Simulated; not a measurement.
Reaction: H2O (oxidane, SMILES O) + H+ → H3O+ (SMILES [OH3+])
Each species at its own B3LYP-D3(BJ)/def2-TZVP minimum.

Total energies in hartree. Radicals and triplets start from unrestricted determinants; spin-orbit coupling is neglected. Correlated methods leave the cores frozen. No relativity.

```csv
species,HF/cc-pVTZ,CCSD(T)/cc-pVTZ,HF/cc-pVQZ,CCSD(T)/cc-pVQZ,CCSDT(Q)/cc-pVQZ
"1: H2O (oxidane, SMILES O)",-76.05675,-76.33211,-76.06441,-76.35971,-76.36014
2: H3O+ (SMILES [OH3+]),-76.33886,-76.61124,-76.34504,-76.63531,-76.63568
```

Task: Work out the proton affinity (enthalpy at 298 K, B3LYP-D3(BJ) rigid-rotor harmonic-oscillator terms), positive where energy is released in kcal/mol: take Hartree-Fock from cc-pVQZ, extrapolate the CCSD(T) correlation energy as X^-3 (X = 3, 4), and add CCSDT(Q) - CCSD(T) in cc-pVQZ. The further terms named in the bracket sum to -0.01064 hartree. 1 hartree = 627.51 kcal/mol.

Result: 
Species 1: correlation (64·(-0.29530) - 27·(-0.27536))/37 = -0.30985; step -0.00043; E1 = -76.06441 + (-0.30985) + (-0.00043) = -76.37469
H+ has no electrons: E = 0
Species 2: correlation (64·(-0.29027) - 27·(-0.27238))/37 = -0.30332; step -0.00037; E2 = -76.34504 + (-0.30332) + (-0.00037) = -76.64873
+1·E1 -1·E2 -0.01064 = 0.26340 hartree = 165.3 kcal/mol. From measured enthalpies of formation at 298 K: 164.8 kcal/mol (Active Thermochemical Tables 1.112 (ions: stationary electron), as tabulated in the package chemicals). The calculations leave out spin-orbit terms. The composite differs from it by +0.5 kcal/mol; core, relativistic and spin-orbit terms are not in it.
